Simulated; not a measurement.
Chalcopyrite CdSnP2 was calculated with PBE-D4 (PAW).

Run with plane-wave cutoff 520 eV, 8×8×8 k mesh, Fermi–Dirac smearing 0.01 eV, scalar-relativistic PAW data made under PBE.

On both sides of the equilibrium volume: at 24.712 Å³/atom the pressure is 1.33 GPa and the direct gap at Γ 0.509 eV; at 25.721 Å³/atom they are -1.22 GPa and 0.329 eV. The fitted bulk modulus is 63.6 GPa.

Task: Work out the volume deformation potential of this gap and its pressure coefficient, in two ways.

Result: a_V = dE_g/d ln V = (0.329 − 0.509)/ln(25.721/24.712) = -4.50 eV. Since dP = −B d ln V, dE_g/dP = −a_V/B = 71 meV/GPa. Straight from the pressures: (0.509 − 0.329)/(1.33 − (-1.22)) = 71 meV/GPa. At this level and over this range the gap at Γ widens under pressure.

Spin–orbit coupling is not included.

Note: the relaxation could not lower the start's symmetry, so the cell can be a saddle point above a distorted one; the bulk modulus comes from volumes at which shape and atoms were relaxed.
